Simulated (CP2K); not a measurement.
**C2F3 (trifluorovinyl radical): MNDOD**

What is the vertical electron affinity of C2F3 (trifluorovinyl radical) at MNDOD? 

Program for the calculation: CP2K 2026.2.

3 further runs of the same task are left out: 2 that didn't finish, 1 set aside as unsound or not needed.

## Step 1: The system as given

C2F3 has 5 atoms, charge 0, and is taken as a doublet. SMILES: `F[C]=C(F)F`. The shape is that of a GFN2-xTB optimisation.

Bond lengths: F1–C2 1.303 Å, C2–C3 1.302 Å, C3–F4 1.320 Å, C3–F5 1.343 Å. Angles: F1–C2–C3 133.9°, C2–C3–F4 123.6°, C2–C3–F5 126.5°, F4–C3–F5 109.8°.

## Step 2: Energy and gradient at MNDOD

File molecule.xyz:

```xyz
5

F      0.810380    -0.614980     1.677060
C      0.116930    -0.712420     0.578080
C     -0.188150     0.121180    -0.374360
F     -0.930350    -0.200190    -1.417270
F      0.191190     1.406410    -0.463520
```

File gas.inp:

```
&GLOBAL
 PROJECT gas
 RUN_TYPE ENERGY_FORCE
 PRINT_LEVEL MEDIUM
&END GLOBAL

&FORCE_EVAL
 METHOD QUICKSTEP
 &DFT
  MULTIPLICITY 2
  UKS T
  &QS
   METHOD MNDOD
   EPS_DEFAULT 1.0E-10
   &SE
    &COULOMB
     CUTOFF [angstrom] 50
     RC_RANGE [angstrom] 0
    &END COULOMB
    &EXCHANGE
     CUTOFF [angstrom] 50
     RC_RANGE [angstrom] 0
    &END EXCHANGE
   &END SE
  &END QS
  &POISSON
   PERIODIC NONE
   POISSON_SOLVER ANALYTIC
  &END POISSON
  &SCF
   SCF_GUESS ATOMIC
   EPS_SCF 1.0E-06
   MAX_SCF 30
   &OT
    MINIMIZER DIIS
    PRECONDITIONER FULL_SINGLE_INVERSE
   &END OT
   &OUTER_SCF
    EPS_SCF 1.0E-06
    MAX_SCF 5
   &END OUTER_SCF
  &END SCF
  &PRINT
   &MOMENTS
    PERIODIC F
    REFERENCE COM
    MAX_MOMENT 1
   &END MOMENTS
   &MO_CUBES
    NLUMO 3
    NHOMO -1
    WRITE_CUBE F
   &END MO_CUBES
   &HIRSHFELD OFF
   &END HIRSHFELD
  &END PRINT
 &END DFT
 &SUBSYS
  &CELL
   ABC 11.7 12.1 13.1
   PERIODIC NONE
  &END CELL
  &TOPOLOGY
   COORD_FILE_NAME molecule.xyz
   COORD_FILE_FORMAT XYZ
   &CENTER_COORDINATES
   &END CENTER_COORDINATES
  &END TOPOLOGY
 &END SUBSYS
 &PRINT
  &FORCES ON
  &END FORCES
 &END PRINT
&END FORCE_EVAL
```

Command:

```sh
OMP_NUM_THREADS=1 cp2k.psmp gas.inp > gas.out
```

Standard output:

```text
CP2K| version string:                                       CP2K version 2026.2
[...]
 GLOBAL| Method name                                                        CP2K
[...]
 GLOBAL| Run type                                                   ENERGY_FORCE
[...]
                             - Atoms:                                          5
[...]
                             - Spherical basis functions:                     20
[...]
 Number of electrons:                                                         15
[...]
     1 OT DIIS     0.80E-01    0.0     0.19388237       -56.6084520093 -5.66E+01
[...]
     7 OT DIIS     0.80E-01    0.0     0.00000075       -62.1713126827 -4.62E-10
  *** SCF run converged in     7 steps ***
  Core-core repulsion energy [eV]:                           2092.24391169110822
  Core Hamiltonian energy [eV]:                             -2826.87112316564526
  Two-electron integral energy [eV]:                        -1914.28048559879062
  Electronic energy [eV]:                                   -3784.01136596504057
  Total energy [eV]:                                        -1691.76745427393212
  Atomic reference energy [eV]:                              1688.33098096522008
  Heat of formation [kcal/mol]:                               -79.24696338732291
[...]
 SE_DIPOLE| Moment [Debye]         -0.04082181       0.69088367      -0.44292416
 SE_DIPOLE| Derivative [a.u.]       0.00000000       0.00000000       0.00000000
 *** WARNING in qs_scf_post_se.F:140 :: Printing of MO cube files not ***
 *** implemented for Semi-Empirical method.                           ***
 ENERGY| Total FORCE_EVAL ( QS ) energy [hartree]            -62.171312682827740
 FORCES| Atomic forces [hartree/bohr]
 FORCES|   Atom     x               y               z               |f|
 FORCES|      1 -2.50151315E-02 -1.52620617E-02 -3.36004156E-02   4.45833519E-02
 FORCES|      2  5.38082672E-02 -2.88606238E-02  1.05176651E-01   1.21615760E-01
 FORCES|      3 -2.16990344E-02  6.71393004E-02 -7.28228344E-02   1.01398713E-01
 FORCES|      4 -1.36015660E-03  5.31004507E-04 -2.54349198E-03   2.93280467E-03
 FORCES|      5 -5.73394464E-03 -2.35476195E-02  3.79009113E-03   2.45302526E-02
 FORCES| Sum     7.49400542E-16  0.00000000E+00  5.55111512E-16
 FORCES| Total atomic force                                       9.32603862E-16
[...]
```

Run time: 0.91 s. Hardware: 1 thread of Arm Neoverse V2, shared host.

## Step 3: The singlet anion, same level

molecule.xyz is that of step 2.

File gas.inp:

```
&GLOBAL
   PROJECT gas
   RUN_TYPE ENERGY_FORCE
   PRINT_LEVEL MEDIUM
&END GLOBAL
&FORCE_EVAL
   METHOD QS
   &DFT
      CHARGE -1
      MULTIPLICITY 1
      &QS
         METHOD MNDOD
         EPS_DEFAULT 1.0E-10
         &SE
            &COULOMB
               CUTOFF [angstrom] 50
               RC_RANGE [angstrom] 0
            &END COULOMB
            &EXCHANGE
               CUTOFF [angstrom] 50
               RC_RANGE [angstrom] 0
            &END EXCHANGE
         &END SE
      &END QS
      # isolated system
      &POISSON
         PERIODIC NONE
         POISSON_SOLVER ANALYTIC
      &END POISSON
      &SCF
         SCF_GUESS ATOMIC
         EPS_SCF 1.0E-06
         MAX_SCF 50
         &OT ON
            MINIMIZER DIIS
            PRECONDITIONER FULL_SINGLE_INVERSE
         &END OT
         &OUTER_SCF
            EPS_SCF 1.0E-06
            MAX_SCF 10
         &END OUTER_SCF
      &END SCF
      &PRINT
         &MOMENTS
            PERIODIC F
            REFERENCE COM
            MAX_MOMENT 1
         &END MOMENTS
         &MO_CUBES
            NLUMO 3
            NHOMO -1
            WRITE_CUBE F
         &END MO_CUBES
         &HIRSHFELD OFF
         &END HIRSHFELD
      &END PRINT
   &END DFT
   # atoms, cell and kinds
   &SUBSYS
      # box in angstrom
      &CELL
         ABC [angstrom] 11.7 12.1 13.1
         PERIODIC NONE
      &END CELL
      &TOPOLOGY
         COORD_FILE_NAME molecule.xyz
         COORD_FILE_FORMAT XYZ
         &CENTER_COORDINATES
         &END CENTER_COORDINATES
      &END TOPOLOGY
   &END SUBSYS
   &PRINT
      &FORCES ON
      &END FORCES
   &END PRINT
&END FORCE_EVAL
```

Command:

```sh
OMP_NUM_THREADS=1 cp2k.psmp -i gas.inp -o gas.out
```

Standard output:

```text
CP2K| version string:                                       CP2K version 2026.2
[...]
 GLOBAL| Method name                                                        CP2K
[...]
 GLOBAL| Run type                                                   ENERGY_FORCE
[...]
                             - Atoms:                                          5
[...]
                             - Spherical basis functions:                     20
[...]
 Number of electrons:                                                         30
[...]
     1 OT DIIS     0.80E-01    0.0     0.35569331       -56.8158975585 -5.68E+01
[...]
    19 OT DIIS     0.80E-01    0.0     0.00000078       -62.2378079627 -1.16E-10
  *** SCF run converged in    19 steps ***
  Core-core repulsion energy [eV]:                           2092.24391169110822
  Core Hamiltonian energy [eV]:                             -2885.92664985964666
  Two-electron integral energy [eV]:                        -1799.78828938974812
  Electronic energy [eV]:                                   -3785.82079455452049
  Total energy [eV]:                                        -1693.57688286341227
  Atomic reference energy [eV]:                              1688.33098096522008
  Heat of formation [kcal/mol]:                              -120.97338122941068
[...]
 SE_DIPOLE| Moment [Debye]         -0.20516783      -1.98558846       0.74512106
 SE_DIPOLE| Derivative [a.u.]       0.00000000       0.00000000       0.00000000
 *** WARNING in qs_scf_post_se.F:140 :: Printing of MO cube files not ***
 *** implemented for Semi-Empirical method.                           ***
 ENERGY| Total FORCE_EVAL ( QS ) energy [hartree]            -62.237807962737193
 FORCES| Atomic forces [hartree/bohr]
 FORCES|   Atom     x               y               z               |f|
 FORCES|      1  6.17240563E-03  1.50968913E-02  1.35957872E-03   1.63665259E-02
 FORCES|      2 -1.98471047E-03 -7.45052033E-02  3.83420741E-02   8.38157446E-02
 FORCES|      3  1.04610924E-02  4.18468499E-02 -6.25070582E-03   4.35851422E-02
 FORCES|      4 -1.31453571E-02 -3.55693058E-04 -2.16220437E-02   2.53069102E-02
 FORCES|      5 -1.50343039E-03  1.79171552E-02 -1.18289034E-02   2.15222608E-02
 FORCES| Sum    -6.66133815E-16 -7.77156117E-16  2.22044605E-16
 FORCES| Total atomic force                                       1.04738231E-15
[...]
```

Wall time 0.56 s (1 thread of Arm Neoverse V2, shared host).

## Step 4: Summary of results

At MNDOD:

| quantity | value |
| --- | --- |
| doublet C2F3: total energy | -62.17131 Eh |
| doublet C2F3: dipole moment | 0.82 D |
| doublet C2F3: heat of formation at this unrelaxed shape | -79.2 kcal/mol |
| doublet C2F3: largest force on an atom | 6.254 eV/Å |
| singlet anion: total energy | -62.23781 Eh |
| singlet anion: heat of formation at this unrelaxed shape | -121.0 kcal/mol |
| singlet anion: largest force on an atom | 4.310 eV/Å |
| vertical electron affinity (to the singlet anion) | 1.809 eV |

What this shows: At fixed nuclei the extra electron is bound by 1.81 eV (42 kcal/mol). The largest force (doublet C2F3) is 6.25 eV/Å: too large for a shape near rest, so the state or the gradient is in doubt. A minimal valence basis can't be trusted even for the sign of an electron affinity.
